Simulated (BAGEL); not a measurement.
**HF/STO-3G (density fitting with qzvpp-jkfit) run of C2HF2P (SMILES FC(F)C#P)**

Aim: the energy change on altering one bond length of C2HF2P at HF/STO-3G (density fitting with qzvpp-jkfit), from 2 runs. 

The calculation is run with BAGEL 1.2.2.

7 further runs of the same task are left out: 7 that didn't finish.

## Step 1: The molecule

C2HF2P has 6 atoms, charge 0, and is taken as a singlet. As SMILES, `FC(F)C#P`. The coordinates come from a GFN2-xTB relaxation.

Bond lengths: F1–C2 1.363 Å, C2–F3 1.362 Å, C2–C4 1.447 Å, C4–P5 1.550 Å, C2–H6 1.106 Å. Angles: F1–C2–F3 106.1°, F1–C2–C4 111.7°, F3–C2–C4 111.7°, C2–C4–P5 178.1°, F1–C2–H6 107.3°, F3–C2–H6 107.4°, C4–C2–H6 112.4°.

## Step 2: A single-point energy at HF/STO-3G (density fitting with qzvpp-jkfit)

Input file input.json:

```json
{ "bagel": [

{
  "title": "molecule",
  "basis": "sto-3g",
  "df_basis": "qzvpp-jkfit",
  "angstrom": true,
  "geometry": [
    { "atom": "F", "xyz": [      -0.676980,      -1.440380,       0.123640 ] },
    { "atom": "C", "xyz": [       0.003640,      -0.295290,       0.410240 ] },
    { "atom": "F", "xyz": [       1.288260,      -0.673090,       0.659530 ] },
    { "atom": "C", "xyz": [      -0.072750,       0.657640,      -0.676220 ] },
    { "atom": "P", "xyz": [      -0.130930,       1.643580,      -1.870360 ] },
    { "atom": "H", "xyz": [      -0.411230,       0.107530,       1.353160 ] }
  ]
},

{ "title": "hf" },

{ "title": "print", "file": "orbitals.molden", "orbitals": true }

]}
```

Run with:

```bash
$ BAGEL_NUM_THREADS=1 BAGEL input.json > input.out
```

The log of the run:

```text
* using 1 threads per process

  ===============================================================
  ===============================================================

  *** Geometry ***

  { "atom" : "F", "xyz" : [     -1.279307,     -2.721924,      0.233646 ] },
  { "atom" : "C", "xyz" : [      0.006879,     -0.558017,      0.775241 ] },
  { "atom" : "F", "xyz" : [      2.434459,     -1.271956,      1.246331 ] },
  { "atom" : "C", "xyz" : [     -0.137478,      1.242759,     -1.277871 ] },
  { "atom" : "P", "xyz" : [     -0.247422,      3.105916,     -3.534468 ] },
  { "atom" : "H", "xyz" : [     -0.777112,      0.203202,      2.557102 ] },

  Number of auxiliary basis functions:      450

  Since a DF basis is specified, we compute 2- and 3-index integrals:
    o Being stored without compression. Storage requirement is 0.003 GB

  Number of basis functions:       30
  Number of electrons      :       46

    * METHOD: MOLECULE                             0.12

  *** RHF ***

  === Nuclear Repulsion ===
   195.8508312618

      * DIIS with orbital gradients will be used.

  === RHF iteration (sto-3g) ===
      0       -608.14829053          0.02251069           0.01
      1       -608.25866772          0.01067809           0.01
      2       -608.27853412          0.00568311           0.01
      3       -608.28582435          0.00080086           0.01
      4       -608.28620369          0.00009937           0.01
      5       -608.28620963          0.00003111           0.01
      6       -608.28621049          0.00001837           0.01
      7       -608.28621095          0.00001180           0.01
      8       -608.28621126          0.00000336           0.01
      9       -608.28621128          0.00000110           0.01
     10       -608.28621128          0.00000066           0.01
     11       -608.28621128          0.00000015           0.01
     12       -608.28621128          0.00000003           0.02
     13       -608.28621128          0.00000001           0.01
    * SCF iteration converged.

    * Permanent dipole moment:
           (    0.195328,    -0.594335,     0.131059) a.u.

    * METHOD: HF                                   0.26

    * METHOD: PRINT                                0.00

  ===============================================================
```

It took 0.62 s on 1 thread of Arm Neoverse V2, shared host.

## Step 3: The distorted shape, same level

Input file input.json:

```json
{ "bagel" : [

{
  "title" : "molecule",
  "basis" : "sto-3g",
  "df_basis" : "qzvpp-jkfit",
  "angstrom" : true,
  "geometry" : [
    { "atom" : "F", "xyz" : [   -0.607166,   -2.623481,    1.556575 ] },
    { "atom" : "C", "xyz" : [    0.073454,   -1.478391,    1.843175 ] },
    { "atom" : "F", "xyz" : [    1.358074,   -1.856191,    2.092465 ] },
    { "atom" : "C", "xyz" : [   -0.002936,   -0.525461,    0.756715 ] },
    { "atom" : "P", "xyz" : [   -0.130930,    1.643580,   -1.870360 ] },
    { "atom" : "H", "xyz" : [   -0.341416,   -1.075571,    2.786095 ] }
  ]
},
{ "title" : "hf" },
{ "title" : "print", "file" : "orbitals.molden", "orbitals" : true }

]}
```

Run with:

```bash
$ BAGEL_NUM_THREADS=1 BAGEL input.json > input.out
```

The log of the run:

```text
* using 1 threads per process

  ===============================================================
  ===============================================================

  *** Geometry ***

  { "atom" : "F", "xyz" : [     -1.147377,     -4.957661,      2.941500 ] },
  { "atom" : "C", "xyz" : [      0.138808,     -2.793754,      3.483096 ] },
  { "atom" : "F", "xyz" : [      2.566388,     -3.507693,      3.954186 ] },
  { "atom" : "C", "xyz" : [     -0.005548,     -0.992977,      1.429984 ] },
  { "atom" : "P", "xyz" : [     -0.247422,      3.105916,     -3.534468 ] },
  { "atom" : "H", "xyz" : [     -0.645183,     -2.032535,      5.264957 ] },

  Number of auxiliary basis functions:      450

  Since a DF basis is specified, we compute 2- and 3-index integrals:
    o Being stored without compression. Storage requirement is 0.003 GB

  Number of basis functions:       30
  Number of electrons      :       46

    * METHOD: MOLECULE                             0.12

  *** RHF ***

  === Nuclear Repulsion ===
   159.7815666586

      * DIIS with orbital gradients will be used.

  === RHF iteration (sto-3g) ===
      0       -607.31971935          0.02970913           0.02
      1       -604.93025082          0.03776405           0.02
      2       -607.36128780          0.02423811           0.02
      3       -607.43824991          0.01682173           0.02
      4       -607.65787202          0.01226320           0.02
      5       -607.70180866          0.01047992           0.02
      6       -607.78236667          0.00625910           0.02
      7       -607.68276761          0.01378805           0.02
      8       -607.75204773          0.00922473           0.02
      9       -607.80924420          0.00500718           0.02
     10       -607.79518952          0.00803444           0.02
     11       -607.81768132          0.00213637           0.02
     12       -607.81946928          0.00068086           0.02
     13       -607.81959398          0.00036484           0.02
     14       -607.81964807          0.00002417           0.02
     15       -607.81964911          0.00002204           0.02
     16       -607.81965037          0.00002112           0.02
     17       -607.81965403          0.00001903           0.02
     18       -607.81966108          0.00001494           0.02
     19       -607.81966672          0.00000931           0.02
     20       -607.81966855          0.00000629           0.02
     21       -607.81966884          0.00000183           0.02
     22       -607.81966886          0.00000129           0.02
     23       -607.81966886          0.00000122           0.02
     24       -607.81966887          0.00000120           0.02
     25       -607.81966887          0.00000118           0.02
     26       -607.81966888          0.00000116           0.02
     27       -607.81966891          0.00000111           0.02
     28       -607.81966897          0.00000097           0.02
     29       -607.81966904          0.00000087           0.02
     30       -607.81966907          0.00000073           0.02
     31       -607.81966909          0.00000071           0.02
     32       -607.81966909          0.00000068           0.02
     33       -607.81966910          0.00000062           0.02
     34       -607.81966912          0.00000048           0.02
     35       -607.81966913          0.00000023           0.02
     36       -607.81966913          0.00000021           0.02
     37       -607.81966913          0.00000020           0.02
     38       -607.81966913          0.00000018           0.02
     39       -607.81966913          0.00000017           0.02
     40       -607.81966913          0.00000015           0.02
     41       -607.81966913          0.00000013           0.02
     42       -607.81966913          0.00000011           0.02
     43       -607.81966914          0.00000009           0.02
     44       -607.81966914          0.00000008           0.02
     45       -607.81966914          0.00000008           0.02
     46       -607.81966914          0.00000008           0.02
     47       -607.81966914          0.00000007           0.02
     48       -607.81966914          0.00000007           0.02
     49       -607.81966914          0.00000006           0.02
     50       -607.81966914          0.00000005           0.02
     51       -607.81966914          0.00000005           0.02
     52       -607.81966914          0.00000005           0.02
     53       -607.81966914          0.00000004           0.02
     54       -607.81966914          0.00000004           0.02
     55       -607.81966914          0.00000004           0.02
     56       -607.81966914          0.00000004           0.02
     57       -607.81966914          0.00000003           0.02
     58       -607.81966914          0.00000003           0.02
     59       -607.81966914          0.00000003           0.02
     60       -607.81966914          0.00000003           0.02
     61       -607.81966914          0.00000003           0.02
     62       -607.81966914          0.00000002           0.02
     63       -607.81966914          0.00000002           0.02
     64       -607.81966914          0.00000002           0.02
     65       -607.81966914          0.00000002           0.02
     66       -607.81966914          0.00000002           0.02
     67       -607.81966914          0.00000002           0.02
     68       -607.81966914          0.00000002           0.02
     69       -607.81966914          0.00000001           0.02
     70       -607.81966914          0.00000001           0.02
     71       -607.81966914          0.00000001           0.02
     72       -607.81966914          0.00000001           0.02
     73       -607.81966914          0.00000001           0.02
     74       -607.81966914          0.00000001           0.02
    * SCF iteration converged.

    * Permanent dipole moment:
           (    0.256278,    -1.417703,     1.068588) a.u.

    * METHOD: HF                                   1.25

    * METHOD: PRINT                                0.00

  ===============================================================
```

Run time: 1.6 s. Hardware: 1 thread of Arm Neoverse V2, shared host.

## Step 4: Results

Level: HF/STO-3G (density fitting with qzvpp-jkfit).

| quantity | value |
| --- | --- |
| first shape: total energy | -608.28621 Eh |
| first shape: dipole moment | 1.62 D |
| first shape: HOMO energy | -7.45 eV |
| first shape: LUMO energy | 6.85 eV |
| first shape: HOMO–LUMO gap | 14.30 eV |
| distorted shape: total energy | -607.81967 Eh |
| distorted shape: dipole moment | 4.56 D |
| distorted shape: HOMO energy | -2.05 eV |
| distorted shape: LUMO energy | 2.09 eV |
| distorted shape: HOMO–LUMO gap | 4.14 eV |
| energy change with the C4–P5 bond stretched from 1.550 to 3.409 Å | 12.695 eV |

In words: One bond (distorted shape) is far stretched, which a spin-restricted single reference describes badly; a broken-symmetry solution may lie lower. With the C4–P5 bond stretched from 1.550 to 3.409 Å the energy rises by 12.70 eV (1225 kJ/mol). The first shape isn't relaxed at this level, so the change isn't measured from a minimum. A restricted reference can't describe the breaking bond well at this length. The minimal basis adds a large error of its own.
